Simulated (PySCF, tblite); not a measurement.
# CH₄Se: metal-cation adducts, part 4 of 4

tblite 0.8.0 and PySCF 2.14.0. Atoms count from 0. The steps go on from the part before.

### 27 Single point (CH4GaSe+): M06/def2-TZVPP

Geometry: PBE0-D3(BJ)/def2-SVP.

The job: settings as JSON, then the geometry in Å.

```
{"job": {"kind": "sp", "xc": "M06", "basis": "def2-TZVPP", "grid": 3}, "charge": 1, "multiplicity": 1}
C     -0.475248     0.127071    -0.055863
Se     1.264131     0.520868    -0.852723
H     -0.714315    -0.919958    -0.279436
H     -1.195259     0.782313    -0.562663
H     -0.484270     0.302897     1.026305
H      2.037577    -0.473590    -0.085345
Ga     2.121802     2.677716     0.802593
```

Output:

```text
coarse grid: 29816 points
cycle   1  E = -4366.5039433283  dE = -1.143e+00  |g| = 7.689e-01  |ddm| = 1.951e+00
cycle   2  E = -4366.4843670885  dE =  1.958e-02  |g| = 9.567e-01  |ddm| = 1.120e+00
cycle   3  E = -4366.5676312100  dE = -8.326e-02  |g| = 5.984e-02  |ddm| = 4.527e-01
cycle   4  E = -4366.5680204236  dE = -3.892e-04  |g| = 1.887e-02  |ddm| = 4.994e-02
cycle   5  E = -4366.5680737429  dE = -5.332e-05  |g| = 7.952e-03  |ddm| = 1.913e-02
cycle   6  E = -4366.5680912384  dE = -1.750e-05  |g| = 2.090e-03  |ddm| = 7.741e-03
cycle   7  E = -4366.5680919305  dE = -6.921e-07  |g| = 5.177e-04  |ddm| = 2.224e-03
final grid: 94680 points
cycle   8  E = -4366.5678727256  dE = -4.323e-06  |g| = 1.164e-03  |ddm| = 1.119e-02
cycle   9  E = -4366.5678726929  dE =  3.263e-08  |g| = 1.328e-03  |ddm| = 2.193e-03
cycle  10  E = -4366.5678729599  dE = -2.670e-07  |g| = 1.452e-04  |ddm| = 1.065e-03
cycle  11  E = -4366.5678729618  dE = -1.916e-09  |g| = 5.256e-05  |ddm| = 1.236e-04
converged SCF energy = -4366.5678729618
```

It took 25 s on 1 thread of Intel Xeon Platinum 8259CL at 2.50GHz, shared host; peak memory 0.64 GiB.

### 28 Single point (Ga+): M06/def2-TZVPP

Geometry: atom.

The job: settings as JSON, then the geometry in Å.

```
{"job": {"kind": "sp", "xc": "M06", "basis": "def2-TZVPP", "grid": 3}, "charge": 1, "multiplicity": 1}
Ga     0.000000     0.000000     0.000000
```

Output:

```text
coarse grid: 7416 points
cycle   1  E = -1924.5126584385  dE = -2.828e-01  |g| = 7.004e-01  |ddm| = 5.676e-01
cycle   2  E = -1924.5033339402  dE =  9.324e-03  |g| = 8.927e-01  |ddm| = 1.092e+00
cycle   3  E = -1924.5597508935  dE = -5.642e-02  |g| = 1.741e-02  |ddm| = 3.160e-01
cycle   4  E = -1924.5598020147  dE = -5.112e-05  |g| = 5.958e-03  |ddm| = 3.141e-02
cycle   5  E = -1924.5598046111  dE = -2.596e-06  |g| = 1.523e-04  |ddm| = 2.710e-03
final grid: 20904 points
cycle   6  E = -1924.5591638055  dE = -2.520e-08  |g| = 2.426e-04  |ddm| = 4.490e-04
cycle   7  E = -1924.5591638025  dE =  2.968e-09  |g| = 3.184e-04  |ddm| = 1.920e-04
cycle   8  E = -1924.5591638095  dE = -6.962e-09  |g| = 1.467e-06  |ddm| = 1.130e-04
converged SCF energy = -1924.5591638095
```

Wall time 1.1 s (1 thread of Intel Xeon Platinum 8259CL at 2.50GHz, shared host).

### 29 Single point (CH4LiSe+): M06/def2-TZVPP

Geometry: PBE0-D3(BJ)/def2-SVP.

The job: settings as JSON, then the geometry in Å.

```
{"job": {"kind": "sp", "xc": "M06", "basis": "def2-TZVPP", "grid": 3}, "charge": 1, "multiplicity": 1}
C     -0.477708     0.183403     0.058106
Se     1.213202     0.564119    -0.842357
H     -0.834263    -0.788482    -0.303525
H     -1.176653     0.968005    -0.259012
H     -0.367593     0.179281     1.147908
H      1.994595    -0.519815    -0.221993
Li     2.236064     2.484808     0.415698
```

Output:

```text
coarse grid: 27488 points
cycle   1  E = -2449.2847868885  dE = -6.626e-01  |g| = 3.337e-01  |ddm| = 1.874e+00
cycle   2  E = -2449.2866672060  dE = -1.880e-03  |g| = 2.941e-01  |ddm| = 4.033e-01
cycle   3  E = -2449.3000087439  dE = -1.334e-02  |g| = 6.290e-02  |ddm| = 1.865e-01
cycle   4  E = -2449.3010065516  dE = -9.978e-04  |g| = 1.519e-02  |ddm| = 5.455e-02
cycle   5  E = -2449.3010633769  dE = -5.683e-05  |g| = 2.442e-03  |ddm| = 1.240e-02
cycle   6  E = -2449.3010647648  dE = -1.388e-06  |g| = 7.547e-04  |ddm| = 3.148e-03
final grid: 87496 points
cycle   7  E = -2449.3013994952  dE = -6.899e-06  |g| = 9.701e-04  |ddm| = 1.321e-02
cycle   8  E = -2449.3013995559  dE = -6.064e-08  |g| = 8.083e-04  |ddm| = 1.570e-03
cycle   9  E = -2449.3013996976  dE = -1.418e-07  |g| = 2.099e-04  |ddm| = 5.997e-04
cycle  10  E = -2449.3013997081  dE = -1.047e-08  |g| = 8.865e-05  |ddm| = 2.069e-04
cycle  11  E = -2449.3013997098  dE = -1.687e-09  |g| = 9.560e-06  |ddm| = 6.929e-05
converged SCF energy = -2449.3013997098
```

Run time: 13 s. Hardware: 1 thread of Intel Xeon Platinum 8259CL at 2.50GHz, shared host; peak memory 0.58 GiB.

### 30 Single point (Li+): M06/def2-TZVPP

Geometry: atom.

The job: settings as JSON, then the geometry in Å.

```
{"job": {"kind": "sp", "xc": "M06", "basis": "def2-TZVPP", "grid": 3}, "charge": 1, "multiplicity": 1}
Li     0.000000     0.000000     0.000000
```

Output:

```text
coarse grid: 5088 points
cycle   1  E = -7.2909969967  dE =  1.778e-01  |g| = 2.497e-02  |ddm| = 6.488e-01
cycle   2  E = -7.2910987714  dE = -1.018e-04  |g| = 1.061e-03  |ddm| = 1.985e-02
cycle   3  E = -7.2910988735  dE = -1.020e-07  |g| = 1.838e-04  |ddm| = 5.057e-04
final grid: 13728 points
cycle   4  E = -7.2911014703  dE = -2.033e-09  |g| = 2.566e-05  |ddm| = 5.450e-05
converged SCF energy = -7.2911014703
```

It took 0.14 s on 1 thread of Intel Xeon Platinum 8259CL at 2.50GHz, shared host.

### 31 Single point (CH4RbSe+): M06/def2-TZVPP

Geometry: PBE0-D3(BJ)/def2-SVP.

The job: settings as JSON, then the geometry in Å.

```
{"job": {"kind": "sp", "xc": "M06", "basis": "def2-TZVPP", "grid": 3}, "charge": 1, "multiplicity": 1}
C     -0.523839     0.224278     0.090601
Se     1.240843     0.392968    -0.721922
H     -0.906789    -0.785304    -0.101224
H     -1.168585     0.954228    -0.415362
H     -0.491829     0.430905     1.166248
H      1.899985    -0.634413     0.098065
Rb     3.048457     3.313010    -0.063638
```

Output:

```text
coarse grid: 30488 points
cycle   1  E = -2465.8534778785  dE = -3.409e+00  |g| = 3.899e-01  |ddm| = 2.803e+00
cycle   2  E = -2465.8694922692  dE = -1.601e-02  |g| = 2.735e-01  |ddm| = 6.879e-01
cycle   3  E = -2465.8808471710  dE = -1.135e-02  |g| = 7.252e-02  |ddm| = 2.091e-01
cycle   4  E = -2465.8820805278  dE = -1.233e-03  |g| = 2.195e-02  |ddm| = 6.738e-02
cycle   5  E = -2465.8822075794  dE = -1.271e-04  |g| = 4.290e-03  |ddm| = 1.785e-02
cycle   6  E = -2465.8822123373  dE = -4.758e-06  |g| = 7.627e-04  |ddm| = 4.646e-03
final grid: 95688 points
cycle   7  E = -2465.8819060056  dE = -1.030e-05  |g| = 1.274e-03  |ddm| = 2.703e-02
cycle   8  E = -2465.8819063038  dE = -2.981e-07  |g| = 8.139e-04  |ddm| = 3.717e-03
cycle   9  E = -2465.8819065029  dE = -1.991e-07  |g| = 2.142e-04  |ddm| = 9.091e-04
cycle  10  E = -2465.8819065152  dE = -1.228e-08  |g| = 8.899e-05  |ddm| = 3.318e-04
cycle  11  E = -2465.8819065171  dE = -1.834e-09  |g| = 3.186e-05  |ddm| = 1.096e-04
converged SCF energy = -2465.8819065171
```

Wall time 16 s (1 thread of Intel Xeon Platinum 8259CL at 2.50GHz, shared host); peak memory 0.61 GiB.

### 32 Single point (Rb+): M06/def2-TZVPP

Geometry: atom.

The job: settings as JSON, then the geometry in Å.

```
{"job": {"kind": "sp", "xc": "M06", "basis": "def2-TZVPP", "grid": 3}, "charge": 1, "multiplicity": 1}
Rb     0.000000     0.000000     0.000000
```

Output:

```text
coarse grid: 8088 points
cycle   1  E = -23.8877029131  dE = -2.539e+00  |g| = 2.021e-01  |ddm| = 2.189e+00
cycle   2  E = -23.8977876336  dE = -1.008e-02  |g| = 6.637e-02  |ddm| = 5.055e-01
cycle   3  E = -23.8990627913  dE = -1.275e-03  |g| = 3.431e-03  |ddm| = 1.246e-01
cycle   4  E = -23.8990663314  dE = -3.540e-06  |g| = 3.054e-05  |ddm| = 7.146e-03
final grid: 21912 points
cycle   5  E = -23.8983881876  dE = -9.735e-07  |g| = 3.183e-04  |ddm| = 6.980e-03
cycle   6  E = -23.8983882106  dE = -2.300e-08  |g| = 9.701e-05  |ddm| = 6.412e-04
cycle   7  E = -23.8983882134  dE = -2.800e-09  |g| = 4.060e-06  |ddm| = 1.936e-04
converged SCF energy = -23.8983882134
```

Wall time 0.52 s (1 thread of Intel Xeon Platinum 8259CL at 2.50GHz, shared host).

### 33 Metal-cation adducts: M06/def2-TZVPP

This step combines the energies above: geometries from PBE0-D3(BJ)/def2-SVP, zero-point and thermal terms from PBE0-D3(BJ)/def2-SVP.

The job: settings as JSON, then the geometry in Å.

```
{"job": {"kind": "mc", "partners": ["Ga+", "Li+", "Rb+"], "geom": {"xc": "PBE0", "basis": "def2-SVP", "d3": "d3bj", "grid": 1}, "hess": 1, "level": {"xc": "M06", "basis": "def2-TZVPP", "grid": 3}}, "charge": 0, "multiplicity": 1}
C     -0.540463    -0.009382    -0.014977
Se     1.207716     0.848517    -0.053457
H     -0.663326    -0.692518    -0.864752
H     -1.278601     0.799217    -0.098272
H     -0.698786    -0.540742     0.931856
H      1.975260    -0.401319     0.057136
```

Output (the driver's rows laid out field by field):

```text
metal-cation adducts, M06/def2-TZVPP // PBE0-D3(BJ)/def2-SVP

row 1
  formula                 CH4GaSe
  charge                  1
  multiplicity            1
  smiles                  C[SeH].[Ga+]
  kept                    yes
  pieces                  2
  point_group             C1
  partner                 Ga+
  start_atom              1
  nearest                 1 Se 2.851
  parent_bonds_kept       yes
  electronic              110.47
  enthalpy                108.42
  free_energy             79.76
  partner_charge          0.627

row 2
  formula                 CH4LiSe
  charge                  1
  multiplicity            1
  smiles                  C[SeH].[Li+]
  kept                    yes
  pieces                  1
  point_group             C1
  partner                 Li+
  start_atom              1
  bound_to                1 Se 2.514
  nearest                 1 Se 2.514
  parent_bonds_kept       yes
  electronic              114.64
  enthalpy                111.68
  free_energy             82.67
  partner_charge          0.873

row 3
  formula                 CH4RbSe
  charge                  1
  multiplicity            1
  smiles                  C[SeH].[Rb+]
  kept                    yes
  pieces                  1
  point_group             C1
  partner                 Rb+
  start_atom              1
  bound_to                1 Se 3.497
  nearest                 1 Se 3.497
  parent_bonds_kept       yes
  electronic              44.33
  enthalpy                42.46
  free_energy             16.11
```

Run time: 69 s. Hardware: 1 thread of Intel Xeon Platinum 8259CL at 2.50GHz, shared host.

Energy given off on binding (kJ/mol, gas phase, 298 K for the thermal columns):

```tsv
partner	nearest atom	electronic	enthalpy	free energy
Ga+	Se1, 2.85 Å	110.5	108.4	79.8
Li+	Se1, 2.51 Å	114.6	111.7	82.7
Rb+	Se1, 3.50 Å	44.3	42.5	16.1
```

### 34 Results

What follows sums up all 4 parts.

| quantity | value |
| --- | --- |
| strongest single infrared mode (GFN2-xTB) | 2052 cm⁻¹, 446 km/mol |
| zero-point energy (GFN2-xTB) | 26.5 kcal/mol |
| point group | Cs |
| rotational constants (main isotopes) | 94.21, 9.39, 9.04 GHz |
| binding enthalpy (−ΔH), Ga+ (M06-2X/def2-TZVP) | 96.8 kJ/mol |
| binding enthalpy (−ΔH), Li+ (M06-2X/def2-TZVP) | 116.8 kJ/mol |
| binding enthalpy (−ΔH), Rb+ (M06-2X/def2-TZVP) | 46.5 kJ/mol |
| binding enthalpy (−ΔH), Ga+ (M06/def2-TZVPP) | 108.4 kJ/mol |
| binding enthalpy (−ΔH), Li+ (M06/def2-TZVPP) | 111.7 kJ/mol |

In words: No mode is imaginary among the 12: a minimum at this level. The strongest single mode, at 2052 cm⁻¹, moves mainly H5. GFN2-xTB is a fitted tight-binding method: band positions and strengths are rough. Its intensities can rank the bands wrongly. Relaxing lowered the energy by 0.017 eV in 3 steps; the close pair that moved most is Se1–H5, from 1.446 to 1.471 Å (PBE0/def2-SVP). Steps that list no spin-orbit terms leave them out, which matters at and beside the heavy atoms. At M06-2X/def2-TZVP the binding enthalpy (−ΔH) runs from 46.5 kJ/mol (Rb+) to 116.8 kJ/mol (Li+). At M06/def2-TZVPP the binding enthalpy (−ΔH) runs from 42.5 kJ/mol (Rb+) to 111.7 kJ/mol (Li+).
